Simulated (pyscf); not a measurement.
This saddle point was located with ωB97X-D3(BJ)/def2-SVP in PySCF.

```xyz
10

O     -2.3811     0.1781    -0.2233
Si    -0.6197     0.4586     0.4334
O      0.5619    -0.6810     0.1281
H     -2.7787    -0.6935    -0.0945
H     -1.0431    -0.0838     1.7712
H     -0.3302     1.8890     0.7578
H      0.9211    -0.5575    -0.7595
O     -0.6505     0.8705    -1.4481
H     -1.9031     0.4290    -1.1780
H     -0.5541     1.8095    -1.6469
```

Surface: singlet, charge 0. Lowest wavenumbers (cm⁻¹): 689i, 132, 328, 414, 476.

Task: Name the species on either side of this saddle.

Result: `[OH2]` + `[OH][SiH2][OH]` <-> `[OH][SiH2][OH]` + `[OH2]`, a four-centre exchange read from left to right: H–O, O–Si broken and O–Si, H–O formed. At CCSD(T)/def2-TZVPP + ΔMP2(QZVPP) it lies +25.5 kcal/mol from the left side and +25.5 kcal/mol from the right (each side as separated species at their lowest minima found). On the product side the descent ends in a bound adduct, 8.7 kcal/mol under the separated species and 31.3 kcal/mol under the saddle at ωB97X-D3(BJ)/def2-TZVP. At ωB97X-D3(BJ)/def2-TZVP the barrier from the zero used here is 22.6 kcal/mol. A second saddle between the same species, where water and a hydroxyl group swap hydrogens and no O–Si bond breaks, lies higher at ωB97X-D3(BJ)/def2-SVP. Neither need be the lowest between these sides. The CCSD(T) − MP2 part came from the unnamed code, without density fitting, on the same reference.
